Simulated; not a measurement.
The input, for the program:

```yaml
crystal:
  periodic: [false, false, false]
  atoms:
    - {symbol: Al, position_ang: [0.000000, 0.000000, 0.154865]}
    - {symbol: N, position_ang: [0.000000, 0.000000, -1.577729]}
    - {symbol: H, position_ang: [0.000000, 0.000000, 1.422865]}
basis:
  gaussian: {orbitals: aug-cc-pVDZ}
magnetization: {spin_polarized: false, initial_magnetization: 1}
correlation: {method: mp2, frozen_orbitals: {Al: 20}}
scf: {lower_state_search: full}
```

```sh
$ dft run in.yaml --threads 1 --pin off --events-out ev --progress --plain --max-ram 1536MiB
```

(1) One thing in this input was set wrong on purpose, beside settings that are merely unusual. What is the gravest fault, and what does the program do?

Results:

(1) Wrong frozen-orbital counts. How the run ends: refused.
```
Error: "frozen_orbitals" has no count for N
```

Time and hardware: the MP2/aug-cc-pVDZ run behind this (3 atoms in its input) lasted 0.07 s of wall time on one thread of Intel Xeon at 2.3 GHz. The host was shared with other jobs. The program was a development build.
